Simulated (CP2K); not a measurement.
# CH4Si (SMILES C[SiH]) at GFN1-xTB

Aim: the energy change on altering one bond length of CH4Si at GFN1-xTB, from 2 runs. 

The calculation is run with CP2K 2026.2.

5 further runs of the same task are left out: 1 that didn't finish, 4 set aside as unsound or not needed.

## (1) The molecule

CH4Si has 6 atoms, charge 0, and is taken as a singlet. As SMILES, `C[SiH]`. The shape is that of a PBE0-D4/def2-TZVP optimisation.

Bond lengths: C1–Si2 1.892 Å, C1–H3 1.098 Å, C1–H4 1.091 Å, C1–H5 1.098 Å, Si2–H6 1.531 Å. Angles: C1–Si2–H6 94.2°, Si2–C1–H3 109.7°, Si2–C1–H4 113.8°, Si2–C1–H5 109.5°, H3–C1–H4 109.0°, H3–C1–H5 105.5°, H4–C1–H5 109.0°.

## (2) The energy at GFN1-xTB

run.inp reads:

```
&GLOBAL
   PROJECT_NAME run
   RUN_TYPE ENERGY
   PRINT_LEVEL MEDIUM
&END GLOBAL

&FORCE_EVAL
   METHOD QUICKSTEP
   &DFT
      CHARGE 0
      MULTIPLICITY 1
      &QS
         METHOD XTB
         EPS_DEFAULT 1.0E-10
         &XTB
            GFN_TYPE 1
            CHECK_ATOMIC_CHARGES F
         &END XTB
      &END QS
      &POISSON
         PERIODIC NONE
         POISSON_SOLVER ANALYTIC
      &END POISSON
      &SCF
         SCF_GUESS ATOMIC
         EPS_SCF 1.0E-07
         MAX_SCF 100
         ADDED_MOS 8
         &DIAGONALIZATION
            ALGORITHM STANDARD
         &END DIAGONALIZATION
         &MIXING
            METHOD DIRECT_P_MIXING
            ALPHA 0.4
         &END MIXING
         &SMEAR ON
            METHOD FERMI_DIRAC
            ELECTRONIC_TEMPERATURE [K] 300
         &END SMEAR
      &END SCF
      &PRINT
         &MOMENTS
            PERIODIC F
            REFERENCE COM
            MAX_MOMENT 1
         &END MOMENTS
         &MO ON
            ENERGIES T
            OCCUPATION_NUMBERS T
            NDIGITS 6
            &EACH
               QS_SCF 0
            &END EACH
            ADD_LAST NUMERIC
         &END MO
         &HIRSHFELD OFF
         &END HIRSHFELD
      &END PRINT
   &END DFT
   &SUBSYS
      &CELL
         ABC [angstrom] 18.1 18.9 18.5
         PERIODIC NONE
      &END CELL
      &COORD
         C     -0.093500    -0.366000    -0.370300
         Si     0.917300     0.209800     1.122300
         H     -1.156900    -0.410100    -0.102200
         H      0.215000    -1.335600    -0.763000
         H     -0.024000     0.382000    -1.170800
         H      0.142200     1.520000     1.284000
      &END COORD
      &TOPOLOGY
         &CENTER_COORDINATES
         &END CENTER_COORDINATES
      &END TOPOLOGY
   &END SUBSYS
&END FORCE_EVAL
```

Started as:

```console
$ OMP_NUM_THREADS=1 cp2k.psmp run.inp > run.out
```

Log:

```text
CP2K| version string:                                       CP2K version 2026.2
[...]
 GLOBAL| Method name                                                        CP2K
[...]
 GLOBAL| Run type                                                         ENERGY
[...]
                             - Atoms:                                          6
[...]
                             - Spherical basis functions:                     21
[...]
 Number of electrons:                                                         12
[...]
     1 P_Mix/Diag. 0.40E+00    0.0     0.14914032        -6.0237177446 -6.02E+00
[...]
    11 DIIS/Diag.  0.21E-07    0.0     0.00000007        -6.0280612978 -4.53E-14
  *** SCF run converged in    11 steps ***
[...]
  Fermi energy:                                                -0.29979980120121
[...]
 TB_DIPOLE| Moment [Debye]          0.62211914      -0.55610247       0.23744243
 TB_DIPOLE| Derivative [a.u.]       0.00000000       0.00000000       0.00000000
[...]
 ENERGY| Total FORCE_EVAL ( QS ) energy [hartree]             -6.028061297845845
[...]
```

It took 1 s on 1 thread of AMD EPYC 9R45 (Zen 5), shared host; peak memory 0.2 GiB.

## (3) The distorted shape at the same level

mol.inp reads:

```
&GLOBAL
  PROJECT_NAME mol
  RUN_TYPE ENERGY
  PRINT_LEVEL MEDIUM
&END GLOBAL

&FORCE_EVAL
  METHOD QUICKSTEP
  &DFT
    ! Quickstep
    &QS
      METHOD XTB
      EPS_DEFAULT 1.0E-10
      &XTB
        GFN_TYPE 1
        CHECK_ATOMIC_CHARGES F
      &END XTB
    &END QS
    &POISSON
      PERIODIC NONE
      POISSON_SOLVER ANALYTIC
    &END POISSON
    &SCF
      SCF_GUESS ATOMIC
      EPS_SCF 1.0E-07
      MAX_SCF 40
      &OT
        MINIMIZER CG
        PRECONDITIONER FULL_SINGLE_INVERSE
      &END OT
      &OUTER_SCF
        EPS_SCF 1.0E-07
        MAX_SCF 10
      &END OUTER_SCF
    &END SCF
    &PRINT
      &MOMENTS
        PERIODIC F
        REFERENCE COM
        MAX_MOMENT 1
      &END MOMENTS
      &MO_CUBES
        NLUMO 3
        NHOMO -1
        WRITE_CUBE F
      &END MO_CUBES
      &HIRSHFELD OFF
      &END HIRSHFELD
    &END PRINT
  &END DFT
  ! structure
  &SUBSYS
    &CELL
      ABC 19.4 18.9 18.5
      PERIODIC NONE
    &END CELL
    &COORD
      C      1.182545    -0.313081    -0.692011
      Si     2.193345     0.262719     0.800589
      H     -1.156900    -0.410100    -0.102200
      H      1.491045    -1.282681    -1.084711
      H      1.252045     0.434919    -1.492511
      H      1.418245     1.572919     0.962289
    &END COORD
    &TOPOLOGY
      &CENTER_COORDINATES
      &END CENTER_COORDINATES
    &END TOPOLOGY
  &END SUBSYS
&END FORCE_EVAL
```

Started as:

```console
$ OMP_NUM_THREADS=1 cp2k.psmp mol.inp > mol.out
```

Log:

```text
CP2K| version string:                                       CP2K version 2026.2
[...]
 GLOBAL| Method name                                                        CP2K
[...]
 GLOBAL| Run type                                                         ENERGY
[...]
                             - Atoms:                                          6
[...]
                             - Spherical basis functions:                     21
[...]
 Number of electrons:                                                         12
[...]
     1 OT CG       0.80E-01    0.0     0.14249071        -5.7914692451 -5.79E+00
[...]
    22 OT CG       0.11E+00    0.0     0.00000008        -5.8720566798 -1.87E-13
  *** SCF run converged in    22 steps ***
[...]
 TB_DIPOLE| Moment [Debye]          2.00725123      -0.16771289       0.56188729
 TB_DIPOLE| Derivative [a.u.]       0.00000000       0.00000000       0.00000000
[...]
 ENERGY| Total FORCE_EVAL ( QS ) energy [hartree]             -5.872056679816861
[...]
```

It took 1.2 s on 1 thread of AMD EPYC 9R45 (Zen 5), shared host; peak memory 0.2 GiB.

## (4) What came out

At GFN1-xTB:

| quantity | value |
| --- | --- |
| first shape: total energy | -6.02806 Eh |
| first shape: dipole moment (from atomic charges alone) | 0.87 D |
| first shape: HOMO energy | -9.85 eV |
| first shape: LUMO energy | -7.24 eV |
| first shape: HOMO–LUMO gap | 2.60 eV |
| first shape: dispersion energy | -3.24 kJ/mol |
| distorted shape: total energy | -5.87206 Eh |
| distorted shape: dipole moment (from atomic charges alone) | 2.09 D |
| distorted shape: HOMO energy | -10.04 eV |
| distorted shape: dispersion energy | -3.78 kJ/mol |
| energy change with the C1–H3 bond stretched from 1.098 to 2.415 Å | 4.245 eV |

One bond (distorted shape) is far stretched, which a spin-restricted single reference describes badly. With the C1–H3 bond stretched from 1.098 to 2.415 Å the energy rises by 4.25 eV (410 kJ/mol). The first shape isn't relaxed at this level, so the change isn't measured from a minimum. A restricted reference can't describe the breaking bond well at this length. The dipole (first shape) comes from point charges on the atoms alone, without atomic dipoles, so it is partial. The dipole (distorted shape) comes from point charges on the atoms alone, without atomic dipoles, so it is partial.
